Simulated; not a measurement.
System: 1T (CdI2-type) ZrSe2. Method: r²SCAN (plane waves, PAW).

Settings: plane-wave cutoff 600 eV, 12×12×6 k mesh (along the axes of the cell as run), finite displacements, scalar-relativistic PAW data made under PBE.

Computed at the level's own relaxed cell.

```cif
data_Se2Zr
_chemical_formula_sum 'Zr1 Se2'
_space_group_name_H-M_alt 'P-3m1'
_space_group_IT_number 164
_space_group_name_Hall '-P 3 2"'
_cell_length_a 3.80933
_cell_length_b 3.80933
_cell_length_c 6.41599
_cell_angle_alpha 90.000
_cell_angle_beta 90.000
_cell_angle_gamma 120.000
loop_
_atom_site_label
_atom_site_type_symbol
_atom_site_symmetry_multiplicity
_atom_site_Wyckoff_symbol
_atom_site_fract_x
_atom_site_fract_y
_atom_site_fract_z
_atom_site_occupancy
Zr1 Zr 1 a 0.00000 0.00000 0.00000 1
Se1 Se 2 d 0.33333 0.66667 0.24348 1
```

Harmonic phonon frequencies (cm⁻¹; i marks an imaginary mode; at Γ without the LO shift):

```
q point                        frequencies
-------  ---------------------------------
Γ            0 0 0 112 112 147 147 191 249
M        63 91 115 131 142 164 170 191 256
A         18 18 32 114 114 146 146 188 261
```

No imaginary mode appears at these points.

Note: the cell comes from a level without a dispersion term, which matters for the spacing of layers, chains or molecules; the cell has widely spaced layers and the level no dispersion term, so their spacing and the moduli can rest on weak binding.

The program is a quantum-chemistry and plane-wave code.
